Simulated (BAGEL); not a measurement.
# SiH2SF (SMILES F[SiH]S) at CASCI(8 orbitals)/6-31G(d) (density fitting with svp-jkfit, spherical functions, 5 roots), part 2 of 2

BAGEL 1.2.2. The steps go on from the part before.

### 3 The distorted shape

File calc.json:

```json
{ "bagel" : [

{
  "title" : "molecule",
  "basis" : "6-31gs.json",
  "df_basis" : "svp-jkfit",
  "angstrom" : "true",
  "geometry" : [
    { "atom" : "F", "xyz" : [      -1.203171,      -0.317449,       1.160448 ] },
    { "atom" : "Si", "xyz" : [      -0.765268,      -0.303035,      -0.384237 ] },
    { "atom" : "S", "xyz" : [       1.407870,       0.403207,      -0.125470 ] },
    { "atom" : "H", "xyz" : [      -0.561201,      -1.376476,      -1.212921 ] },
    { "atom" : "H", "xyz" : [       1.123527,       1.589973,       0.536232 ] }
  ]
},

{
  "title" : "hf",
  "charge" : 1
},

{
  "title" : "fci",
  "nstate" : 5,
  "ncore" : 16,
  "nspin" : 1,
  "norb" : 8,
  "dipoles" : "true"
}

]}
```

The basis set 6-31G* is read from a file made from the Basis Set Exchange's data (not shown).

On the command line:

```sh
$ BAGEL_NUM_THREADS=1 BAGEL calc.json > calc.out
```

Output:

```text
* using 1 threads per process

  ===============================================================
  ===============================================================

  *** Geometry ***

  { "atom" : "F", "xyz" : [     -2.273664,     -0.599892,      2.192929 ] },
  { "atom" : "Si", "xyz" : [     -1.446147,     -0.572653,     -0.726103 ] },
  { "atom" : "S", "xyz" : [      2.660489,      0.761951,     -0.237104 ] },
  { "atom" : "H", "xyz" : [     -1.060516,     -2.601163,     -2.292089 ] },
  { "atom" : "H", "xyz" : [      2.123158,      3.004614,      1.013332 ] },

  Number of auxiliary basis functions:      369

  Since a DF basis is specified, we compute 2- and 3-index integrals:
    o Being stored without compression. Storage requirement is 0.009 GB

  Number of basis functions:       54
  Number of electrons      :       41

    * METHOD: MOLECULE                             0.12

  *** RHF ***

  === Nuclear Repulsion ===
   139.0264055910

      * DIIS with orbital gradients will be used.

  === RHF iteration (6-31gs.json) ===
      0       -786.52486577          0.02586313           0.02
      1       -786.64459321          0.01799746           0.02
      2       -786.71475684          0.00190991           0.02
      3       -786.71664098          0.00063831           0.02
      4       -786.71693873          0.00026911           0.02
      5       -786.71701326          0.00010298           0.02
      6       -786.71702739          0.00004627           0.02
      7       -786.71703020          0.00001476           0.02
      8       -786.71703051          0.00000615           0.02
      9       -786.71703057          0.00000221           0.02
     10       -786.71703058          0.00000120           0.02
     11       -786.71703058          0.00000069           0.02
     12       -786.71703058          0.00000034           0.02
     13       -786.71703059          0.00000015           0.02
     14       -786.71703059          0.00000005           0.02
     15       -786.71703059          0.00000002           0.02
     16       -786.71703059          0.00000001           0.02
     17       -786.71703059          0.00000001           0.02
    * SCF iteration converged.

    * Permanent dipole moment:
           (    1.385255,    -0.054607,     1.261612) a.u.

    * METHOD: HF                                   0.51

  ---------------------------
        FCI calculation
  ---------------------------

  Performs exactly the same way as Knowles & Handy 1984 CPL

  o alpha-beta strings
      length:           126
  o size of the space
      determinant space:  3920
      spin-adapted space: 2352

  o single displacement lists (alpha)
      length:          1120
  o single displacement lists (beta)
      length:          1400
 Constructing space of all determinants that can formed by removing 1 electron from 5 alpha and 4 beta electrons.

 Space is made up of 4 determinants.
  o forming links

     guess   0:   closed 1111....             open ....1...
     guess   1:   closed 1111....             open .....1..
     guess   2:   closed 111.1...             open ...1....
     guess   3:   closed 1111....             open ......1.
     guess   4:   closed 11.11...             open ..1.....

  === FCI iteration ===

      0  0      -787.01817935     2.06e-03      0.02
      0  1      -786.84402272     2.20e-03      0.00
      0  2      -786.79610964     3.31e-03      0.00
      0  3      -786.78234579     2.65e-03      0.00
      0  4      -786.77147154     3.09e-03      0.00

      1  0      -787.03902286     6.29e-04      0.02
      1  1      -786.86834186     1.00e-03      0.00
      1  2      -786.86040603     1.58e-03      0.00
      1  3      -786.82662991     1.50e-03      0.00
      1  4      -786.80742771     9.28e-04      0.00

      2  0      -787.04039025     2.05e-04      0.02
      2  1      -786.87630832     6.49e-04      0.00
      2  2      -786.86918068     4.18e-04      0.00
      2  3      -786.83705633     6.39e-04      0.00
      2  4      -786.81294053     4.80e-04      0.00

      3  0      -787.04052532     7.08e-05      0.02
      3  1      -786.87819838     2.97e-04      0.00
      3  2      -786.86991933     1.88e-04      0.00
      3  3      -786.83877173     2.77e-04      0.00
      3  4      -786.81472580     3.11e-04      0.00

      4  0      -787.04054177     2.38e-05      0.02
      4  1      -786.87860359     1.41e-04      0.00
      4  2      -786.87009167     9.78e-05      0.00
      4  3      -786.83914013     1.45e-04      0.00
      4  4      -786.81534792     2.00e-04      0.00

      5  0      -787.04054328     6.71e-06      0.02
      5  1      -786.87869215     6.39e-05      0.00
      5  2      -786.87014609     5.62e-05      0.00
      5  3      -786.83926445     9.06e-05      0.00
      5  4      -786.81576956     2.11e-04      0.00

      6  0      -787.04054340     1.91e-06      0.02
      6  1      -786.87870776     2.60e-05      0.00
      6  2      -786.87016331     2.99e-05      0.00
      6  3      -786.83931410     5.40e-05      0.00
      6  4      -786.81652466     3.43e-04      0.00

      7  0      -787.04054341     5.81e-07      0.02
      7  1      -786.87871028     1.04e-05      0.00
      7  2      -786.87016693     1.22e-05      0.00
      7  3      -786.83932944     2.65e-05      0.00
      7  4      -786.81787808     3.48e-04      0.00

      8  0      -787.04054341     1.85e-07      0.02
      8  1      -786.87871066     3.97e-06      0.00
      8  2      -786.87016752     4.99e-06      0.00
      8  3      -786.83933242     1.05e-05      0.00
      8  4      -786.81853471     1.74e-04      0.00

      9  0      -787.04054341     5.30e-08      0.02
      9  1      -786.87871071     1.39e-06      0.00
      9  2      -786.87016762     1.81e-06      0.00
      9  3      -786.83933284     3.83e-06      0.00
      9  4      -786.81867922     7.42e-05      0.00

     10  0      -787.04054341     1.43e-08      0.02
     10  1      -786.87871072     5.07e-07      0.00
     10  2      -786.87016763     6.16e-07      0.00
     10  3      -786.83933290     1.59e-06      0.00
     10  4      -786.81870510     3.42e-05      0.00

     11  0      -787.04054341     3.52e-09      0.02
     11  1      -786.87871072     1.74e-07      0.00
     11  2      -786.87016763     1.94e-07      0.00
     11  3      -786.83933291     6.22e-07      0.00
     11  4      -786.81870967     1.37e-05      0.00

     12  0      -787.04054341     8.40e-10      0.02
     12  1      -786.87871072     5.21e-08      0.00
     12  2      -786.87016763     6.07e-08      0.00
     12  3      -786.83933291     2.26e-07      0.00
     12  4      -786.81871035     5.00e-06      0.00

     13  0      -787.04054341     2.16e-10      0.02
     13  1      -786.87871072     1.44e-08      0.00
     13  2      -786.87016763     1.91e-08      0.00
     13  3      -786.83933291     8.74e-08      0.00
     13  4      -786.81871044     1.88e-06      0.00

     14  0 *    -787.04054341     5.81e-11      0.03
     14  1      -786.87871072     3.80e-09      0.00
     14  2      -786.87016763     5.95e-09      0.00
     14  3      -786.83933291     3.06e-08      0.00
     14  4      -786.81871046     6.26e-07      0.00

     15  0 *    -787.04054341     5.01e-11      0.02
     15  1      -786.87871072     1.05e-09      0.00
     15  2      -786.87016763     1.76e-09      0.00
     15  3      -786.83933291     9.95e-09      0.00
     15  4      -786.81871046     1.98e-07      0.00

     16  0 *    -787.04054341     4.98e-11      0.02
     16  1      -786.87871072     3.18e-10      0.00
     16  2      -786.87016763     5.25e-10      0.00
     16  3      -786.83933291     2.96e-09      0.00
     16  4      -786.81871046     6.61e-08      0.00

     17  0 *    -787.04054341     4.98e-11      0.02
     17  1 *    -786.87871072     9.36e-11      0.00
     17  2      -786.87016763     1.66e-10      0.00
     17  3      -786.83933291     9.10e-10      0.00
     17  4      -786.81871046     2.28e-08      0.00

     18  0 *    -787.04054341     4.98e-11      0.02
     18  1 *    -786.87871072     8.71e-11      0.00
     18  2 *    -786.87016763     4.97e-11      0.00
     18  3      -786.83933291     2.92e-10      0.00
     18  4      -786.81871046     7.99e-09      0.00

     19  0 *    -787.04054341     4.97e-11      0.01
     19  1 *    -786.87871072     8.61e-11      0.00
     19  2 *    -786.87016763     4.78e-11      0.00
     19  3 *    -786.83933291     9.39e-11      0.00
     19  4      -786.81871046     2.77e-09      0.00

     20  0 *    -787.04054341     4.97e-11      0.01
     20  1 *    -786.87871072     8.53e-11      0.00
     20  2 *    -786.87016763     4.77e-11      0.00
     20  3 *    -786.83933291     6.24e-11      0.00
     20  4      -786.81871046     9.28e-10      0.00

     21  0 *    -787.04054341     4.97e-11      0.01
     21  1 *    -786.87871072     8.49e-11      0.00
     21  2 *    -786.87016763     4.74e-11      0.00
     21  3 *    -786.83933291     5.67e-11      0.00
     21  4      -786.81871046     2.91e-10      0.00

     22  0 *    -787.04054341     4.97e-11      0.01
     22  1 *    -786.87871072     8.47e-11      0.00
     22  2 *    -786.87016763     4.73e-11      0.00
     22  3 *    -786.83933291     5.66e-11      0.00
     22  4 *    -786.81871046     8.86e-11      0.00

     * ci vector, state   0, <S^2> = 0.7500
       2222a...    -0.9700150410
       222a2...     0.1089354867
       22a22...    -0.1062601300
       2.22a..2    -0.0674728523
       a2222...     0.0531565290
       22b2aa..    -0.0513411389

     * ci vector, state   1, <S^2> = 0.7500
       222a2...     0.8912640052
       2222.a..    -0.1608689215
       222ab..a     0.1565536607
       222aa..b     0.1428506011
       222aba..    -0.1159158956
       22ba2.a.    -0.1145765585
       22aa2.b.     0.1124599374
       22aa2b..    -0.1092572829
       2222a...     0.0996255585
       22ba2a..     0.0920067007
       2222...a     0.0783487019
       222aab..    -0.0725764642
       222a.2..    -0.0673097089
       222aa.b.     0.0576048642
       2.2a2..2     0.0555544925
       222ab.a.     0.0539875134

     * ci vector, state   2, <S^2> = 0.7500
       2222.a..     0.9591809202
       222a2...     0.1324166879
       2.22.a.2     0.0661850550
       222ba.a.    -0.0519368612
       22b2aa..     0.0518204586
       222ab..a     0.0508140152

     * ci vector, state   3, <S^2> = 0.7500
       22a22...    -0.8902863513
       2a222...     0.1985297927
       2222...a     0.1653287377
       22a2b..a    -0.1385494621
       22a2ba..     0.1165891172
       22a2a..b    -0.0997134979
       22b2a.a.    -0.0894846862
       22a2b.a.    -0.0891690185
       22.22.a.     0.0851028480
       2222a...     0.0849372546
       22b2aa..     0.0818452124
       22.22a..    -0.0815856603
       22a2.2..     0.0733498508
       22aa2b..     0.0626464404
       2.a22..2    -0.0600811489

     * ci vector, state   4, <S^2> = 0.7500
       2222..a.     0.5550560999
       2222...a    -0.5042036476
       222ab..a    -0.4173990706
       222ba..a    -0.2661225434
       222aba..    -0.1707241049
       222aa..b    -0.1512765272
       222.2..a     0.1411016446
       222baa..    -0.1227449128
       22a22...    -0.1155018651
       22ba2..a    -0.0993158779
       222a2...     0.0819823334
       22ab2..a    -0.0674238200
       222ba.a.     0.0669851331
       222ab.a.     0.0605383233
       222.2.a.    -0.0528323774

    * Permanent dipole moment: state 0
           (    0.432894,     0.270428,     0.324718) a.u.

    * Permanent dipole moment: state 1
           (   -2.045206,    -0.039212,    -0.387232) a.u.

    * Permanent dipole moment: state 2
           (   -0.104771,    -0.617921,     0.486177) a.u.

    * Permanent dipole moment: state 3
           (   -1.696233,     0.263561,    -0.250562) a.u.

    * Permanent dipole moment: state 4
           (    0.501298,     0.528172,     0.726145) a.u.

    * Permanent dipole moment: states 1 0
           (    0.173461,    -0.026239,     0.157193) a.u.

    * Permanent dipole moment: states 2 0
           (    0.924222,     0.459271,    -0.083878) a.u.

    * Permanent dipole moment: states 2 1
           (   -0.170551,     0.083504,    -0.060810) a.u.

    * Permanent dipole moment: states 3 0
           (    0.374118,     0.106818,     0.188386) a.u.

    * Permanent dipole moment: states 3 1
           (    0.097960,     0.093896,    -0.077447) a.u.

    * Permanent dipole moment: states 3 2
           (    0.179760,     0.013571,     0.034965) a.u.

    * Permanent dipole moment: states 4 0
           (    0.068072,    -0.148805,    -0.135465) a.u.

    * Permanent dipole moment: states 4 1
           (   -0.481697,     0.067628,    -0.230482) a.u.

    * Permanent dipole moment: states 4 2
           (   -0.080822,    -0.258027,     0.202240) a.u.

    * Permanent dipole moment: states 4 3
           (   -0.408084,    -0.066925,    -0.156954) a.u.

    * METHOD: FCI                                  0.48

  ===============================================================
```

It took 1.2 s on 1 thread of Arm Neoverse V1, shared host; peak memory 0.14 GiB.

The roots found:

| excited state | energy (eV) |
| --- | --- |
| 1 | 4.404 |
| 2 | 4.636 |
| 3 | 5.475 |
| 4 | 6.036 |

### 4 Results

What follows sums up all 2 parts.

At CASCI(8 orbitals)/6-31G* (density fitting with svp-jkfit, spherical functions, 5 roots), 16 inactive orbitals:

```
                                        quantity          value
    first shape: energy of the lowest of 5 roots  -787.06217 Eh
        first shape: dipole moment (lowest root)         0.78 D
           first shape: lowest excitation energy        5.04 eV
distorted shape: energy of the lowest of 5 roots  -787.04054 Eh
    distorted shape: dipole moment (lowest root)         1.54 D
       distorted shape: lowest excitation energy        4.40 eV
          energy change with the atoms displaced       0.589 eV
```

With the atoms displaced the energy rises by 0.59 eV (56.8 kJ/mol). The first shape isn't relaxed at this level, so the change isn't measured from a minimum.
